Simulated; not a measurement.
# Structure relaxation of CaPd5

These are results of DFT PBE, scalar-relativistic, plane waves, PAW, not measurements. Cutoff 420 eV, Γ-centred k mesh, Gaussian smearing, no spin polarisation in the final step.

The start puts CaPd5 on the sites of a reported Be5Au cell (F-43m, No. 216), with Ca in place of Au, Pd in place of Be, at a guessed volume.

```yaml
crystal:
  lattice:
    - [0.00000, 3.62611, 3.62611]
    - [3.62611, 0.00000, 3.62611]
    - [3.62611, 3.62611, 0.00000]
  atoms:
    - { symbol: Ca, position: [0.00000, 0.00000, 0.00000] }
    - { symbol: Pd, position: [0.37500, 0.87500, 0.37500] }
    - { symbol: Pd, position: [0.37500, 0.37500, 0.87500] }
    - { symbol: Pd, position: [0.37500, 0.37500, 0.37500] }
    - { symbol: Pd, position: [0.87500, 0.37500, 0.37500] }
    - { symbol: Pd, position: [0.75000, 0.75000, 0.75000] }
```

Cell and atoms relax at zero pressure; the relaxation can't lower the symmetry of the start. After a coarse first stage the cell is made exact in the group found at 0.06 Å.

Formation energies are uncorrected and refer to the elements' standard structures at the same level.

Question: Describe the relaxed structure.

Answer: It keeps F-43m (No. 216). Conventional cell: a = 7.515 Å. Around Ca lie 16 Pd at 3.12–3.25 Å; around Pd on Wyckoff site e (4 atoms of the primitive cell) lie 6 Pd at 2.65–2.67 Å, 3 Pd at 3.11 Å and 3 Ca at 3.12 Å; around Pd on Wyckoff site c (1 atom of the primitive cell) lie 12 Pd at 3.11 Å and 4 Ca at 3.25 Å.

```xyz
6
Lattice="0.0000 3.7575 3.7575 3.7575 0.0000 3.7575 3.7575 3.7575 0.0000" Properties=species:S:1:pos:R:3 pbc="T T T"
Ca    0.0000    0.0000    0.0000
Pd    4.6937    4.6937    2.8212
Pd    4.6937    2.8212    4.6937
Pd    2.8212    4.6937    4.6937
Pd    2.8212    2.8212    2.8212
Pd    5.6362    5.6362    5.6362
```

Question: What are its volume, energy, density and gap?

Answer: The volume per atom is 17.68 Å³, the density is 8.96 g/cm³ and the energy over the elements is -0.33 eV/atom. The gap on the 10×10×10 mesh is 0 eV (a metal).

The final run used a 10×10×10 mesh on its 6-atom cell and 0.10 eV smearing. For metals, differences of a few meV/atom aren't resolved. Symmetry constrained the relaxation, so the result can be a saddle point.

Cost: 3 runs of about 2.5 core-minutes in all, on Arm Neoverse V2 (shared hosts).